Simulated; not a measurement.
A run for the program: R-PBE/def2-TZVPPD on NH3 (SMILES N). Files ending in .json are basis or fitting sets from the Basis Set Exchange.

Input:
```yaml
crystal:
  periodic: [false, false, false]
  atoms:
    - {symbol: N, position_ang: [0.00140146, -0.17523242, 0.29841784]}
    - {symbol: H, position_ang: [0.23762390, -0.88215015, -0.38847313]}
    - {symbol: H, position_ang: [-0.14930473, 0.69280266, -0.20278622]}
    - {symbol: H, position_ang: [0.81220576, -0.04631168, 0.89496808]}
basis:
  gaussian:
    orbitals: def2-TZVPPD.json
hamiltonian:
  xc: {name: PBE}
scf: {lower_state_search: off}
```

Output:

```
WARN dft: RAYON_NUM_THREADS=1 ignored (pool sized by the plan → 1); use --threads N
Functional definition: PBE
these checks for a lower state are left out or cut short: stability, starts, cluster_reference, orbital_swaps, neighbouring_geometries, increment
integrals: 0.01 GiB planned
356 factors; their error is unknown
mean field: 0.15 GiB planned
mean field evaluation 1: about -1529.6117 eV, gradient 6.6e1 eV
mean field evaluation 2: about -1502.4616 eV, gradient 1.1e2 eV
mean field evaluation 4: about -1537.7861 eV, gradient 1.9e0 eV
mean field evaluation 8: about -1537.7870 eV, gradient 2.6e-2 eV
mean field -1537.78696818 eV, -56.5126287312 hartree, gradient 6.5e-6 eV, S^2 0.000000; 0 other end points of the search recorded, 0 dependent functions left out
reference -1537.78699529 eV, -56.5126297275 hartree; 5, 5 occupied and 83, 83 virtual orbitals, 356 factors
Total energy: -1537.78699529 eV, -56.5126297275 hartree
Checks for a lower state left out: stability, starts, cluster_reference, orbital_swaps, neighbouring_geometries, increment
```

Self-consistency was reached.

Cost: very roughly 0.4 core-seconds.
